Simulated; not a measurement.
**Match the barriers**

Saddle point of C3H7N, singlet (C₃H₇N (CC(C)=N) → C₃H₇N (C=C(C)N); bonds formed: H1–N5; bonds broken: H1–C2), PBE0-D4/def2-TZVP structure:

```
11
angstrom
H 0.9788 -1.5536 0.1311
C 1.3286 -0.1231 0.5213
C 0.0173 -0.1675 -0.0560
C -0.8895 0.9545 -0.4120
N -0.2345 -1.4371 -0.2685
H 1.3141 -0.4167 1.5711
H 1.9881 0.7216 0.3324
H -1.7527 0.6363 -0.9975
H -1.2264 1.4688 0.4915
H -0.3248 1.6885 -0.9935
H -1.1991 -1.7717 -0.3199
```

Program: an electronic-structure code. Basis: def2-TZVPP, with def2-QZVPP for the basis limit. Cores are frozen in the correlated methods. Extrapolation: Hartree–Fock as exp(−7.88 √X), correlation as X^−2.97. Four methods, as single points on the PBE0-D4 structures, gave these electronic barriers from the start structure: 2.282, 2.740, 3.098, 3.552 eV.

Task: The methods were, in alphabetical order, BHLYP-D4, HF, PBE0-D4, SPW92. Which gave which? (Judge from chemistry; the calculation decides.)

Result: Computed: SPW92 2.282; PBE0-D4 2.740; BHLYP-D4 3.098; HF 3.552 eV. For comparison, CCSD(T) at an estimated basis limit (MP2 extrapolated from triple and quadruple zeta, plus CCSD(T) − MP2 in triple zeta) gives 2.918 eV.

T1 diagnostic: at most 0.017.

For scale, one of the runs: CCSD(T)/def2-TZVPP, 222 basis functions, launched by `dft run in.yaml --threads 4 --pin off --events-out ev --progress --plain --max-ram 9574MiB`. Hardware: 4 CPU threads of a Oxide Virtual Turin-like, shared host. Wall time 43 s; peak host memory 3.7 GiB.
